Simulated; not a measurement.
# F2Si: rigid scan of one bond length in Python

How does the energy of F2Si change as one bond is stretched? A script is to give a rigid scan of one bond length; the system is F2Si.

Program: an electronic-structure code, driven from Python. Level of theory: Hartree-Fock/cc-pVDZ. These are calculated values, not measurements.

## (1) The system

Bond lengths: F1–Si2 1.629 Å, Si2–F3 1.629 Å. Angles: F1–Si2–F3 105.8°.

The script holds or builds the structure itself.

## (2) The script

File f2si.py:

```python
# -*- coding: utf-8 -*-
"""Stretching a bond of F2Si, the rest held rigid."""

import dft as az
import matplotlib.pyplot as plt
import numpy as np


def main():
    molecule = (
        az.Crystal.molecule()
        .atom("F", (0.14735, 1.31247, 0.22629))
        .atom("Si", (-0.57136, -0.04441, -0.31699))
        .atom("F", (0.42401, -1.26805, 0.0907))
    )

    symbols = [site.symbol for site in molecule.cartesian_sites]
    start = np.array([site.position_ang for site in molecule.cartesian_sites])
    axis = (start[0] - start[1]) / np.linalg.norm(start[0] - start[1])
    moving = [0]
    lengths, energies = [1.433, 1.498, 1.564, 1.629, 1.694, 1.759, 1.824, 1.922], []
    for length in lengths:
        xyz = start.copy()
        xyz[moving] += (length - np.linalg.norm(start[0] - start[1])) * axis
        point = az.Crystal.molecule()
        for symbol, place in zip(symbols, xyz):
            point = point.atom(symbol, place.tolist())
        base = (
            point.calculation()
            .basis(gaussian="cc-pVDZ")  # atom-centred Gaussian functions
            .functional("HF")
        )
        rep = base.run(threads=1, pin="off").report
        energies.append(rep["free_energy_ev"])
        print(f"r = {length:6.3f} A  E = {energies[-1]:.5f} eV  <S^2> = {abs(rep['mean_field']['state']['spin_squared']):.3f}")

    # quartic fit about the minimum
    fit = np.polynomial.Polynomial.fit(lengths, np.array(energies) - min(energies), 4).convert()
    roots = [r.real for r in fit.deriv().roots() if abs(r.imag) < 1e-9 and fit.deriv(2)(r.real) > 0]
    r_e = min(roots, key=lambda r: abs(r - lengths[int(np.argmin(energies))]))
    print(f"minimum of the fit at {r_e:.4f} A, force constant {fit.deriv(2)(r_e):.2f} eV/A^2")
    plt.figure(figsize=(4.5, 3))
    plt.plot(lengths, np.array(energies) - min(energies), "o-")
    plt.xlabel("bond length (A)")
    plt.ylabel("E - E(min) (eV)")
    plt.tight_layout()
    plt.savefig("scan.png", dpi=100)


if __name__ == "__main__":
    main()
```

## (3) The input behind the calls

The package turns the script's settings into the engine's input (first run):

```yaml
crystal:
  periodic: [false, false, false]
  atoms:
    - { symbol: F, position_ang: [0.0609731363218422, 1.149395827124127, 0.1609968741229848] }
    - { symbol: Si, position_ang: [-0.57136, -0.04441, -0.31699] }
    - { symbol: F, position_ang: [0.42401, -1.26805, 0.0907] }
basis:
  gaussian:
    orbitals: cc-pVDZ
hamiltonian:
  xc: hf
```

## (4) Launch

The run is started by

```sh
$ python f2si.py
```

What it wrote:

```text
r =  1.433 A  E = -13275.30533 eV  <S^2> = 0.000
r =  1.498 A  E = -13275.87621 eV  <S^2> = 0.000
r =  1.564 A  E = -13276.17019 eV  <S^2> = 0.000
r =  1.629 A  E = -13276.25726 eV  <S^2> = 0.000
r =  1.694 A  E = -13276.20103 eV  <S^2> = 0.000
r =  1.759 A  E = -13276.04382 eV  <S^2> = 0.000
r =  1.824 A  E = -13275.81702 eV  <S^2> = 0.000
r =  1.922 A  E = -13275.39324 eV  <S^2> = 0.000
minimum of the fit at 1.6317 A, force constant 33.55 eV/A^2
```

Wall time 2 s (1 thread of Arm Neoverse V2, shared host); peak memory 0.18 GiB.

## (5) Inputs of later runs

The engine's inputs for some of the other runs:

Run 4, against run 1:

```diff
@@ -4 +4 @@
-    - { symbol: F, position_ang: [0.0609731363218422, 1.149395827124127, 0.1609968741229848] }
+    - { symbol: F, position_ang: [0.1474611298452763, 1.3126798062702043, 0.2263740041495759] }
```

Run 6, against run 1:

```diff
@@ -4 +4 @@
-    - { symbol: F, position_ang: [0.0609731363218422, 1.149395827124127, 0.1609968741229848] }
+    - { symbol: F, position_ang: [0.20482561534551313, 1.4209804046834187, 0.2697363863100699] }
```

Run 7, against run 1:

```diff
@@ -4 +4 @@
-    - { symbol: F, position_ang: [0.0609731363218422, 1.149395827124127, 0.1609968741229848] }
+    - { symbol: F, position_ang: [0.23350785809563165, 1.475130703890026, 0.29141757739031704] }
```

## (6) What each run gave

The 8 runs, in the order started:

```tsv
run	distance (Å)	energy from run 4 (eV)	SCF cycles	CPU time (s)
1	1.43	0.9519	12	0.15
2	1.50	0.3811	12	0.14
3	1.56	0.0871	12	0.15
4	1.63	0.0000	12	0.15
5	1.69	0.0562	12	0.14
6	1.76	0.2134	12	0.14
7	1.82	0.4402	12	0.14
8	1.92	0.8640	13	0.15
```

## (7) Outcome

```
                        quantity     value
bond length at the fit's minimum  1.6317 Å
                   runs compared         8
                 range of energy  0.952 eV
      lowest point, distance (Å)      1.63
```

**Reading.** The lowest point, at 1.63, lies inside the range. The ends stand 0.952 and 0.864 eV above it. The distance scanned is the script's pair 1, 0. Caveats:
- The rest of the molecule is held rigid at a force-field or estimated start geometry, and the basis set is modest; single-reference methods fail as a bond breaks.
- The orbitals are restricted, so S² is zero by construction.
